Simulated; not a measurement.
**How the smallest direct gap on the k points sampled of B20 (FeSi-type) FeSi moves with the method**

No measured gap is used here.

```csv
level (code),value (eV),cell (Å³/atom)
LDA,0.14,11.29
PBE,0.16,11.29
revPBE,0.18,11.15
RPBE,0.17,11.29
PBE-D3(BJ),0.18,10.66
PBE-D4,0.18,10.69
PBEsol-D3(BJ),0.17,10.39
r²SCAN,0.32,11.29
r²SCAN-D4,0.34,10.58
r²SCAN+rVV10,0.34,10.61
dielectric-dependent PBE hybrid,0.23,11.29
HSE06,1.47,11.29
```

Computed values are for a static lattice. The crystal itself was run without spin with LDA, PBE, revPBE, RPBE, PBE-D3(BJ), PBE-D4, PBEsol-D3(BJ), r²SCAN, r²SCAN-D4, r²SCAN+rVV10, dielectric-dependent PBE hybrid, HSE06; a magnetic state was not tried in these runs. The dielectric-dependent PBE hybrid took an exact-exchange fraction of 0.012 (1/ε∞ as computed). Values are at the measured cell; revPBE at the level's own equilibrium cell; PBE-D3(BJ) at the level's own relaxed cell; PBE-D4 at the level's own equilibrium cell; PBEsol-D3(BJ) at the level's own equilibrium cell; r²SCAN-D4 at the level's own equilibrium cell; r²SCAN+rVV10 at the level's own relaxed cell. Cutoffs differ between the levels. The two hybrids were sampled on a 6×6×6 k mesh and all other levels on 8×8×8, so the smallest direct gap is picked from different k points, and the small step from PBE to the dielectric-dependent hybrid may partly come from the mesh. The program's density-functional and Hartree–Fock values are scalar-relativistic unless marked +SOC, with PAW data made under PBE.

The program is a first-principles code.
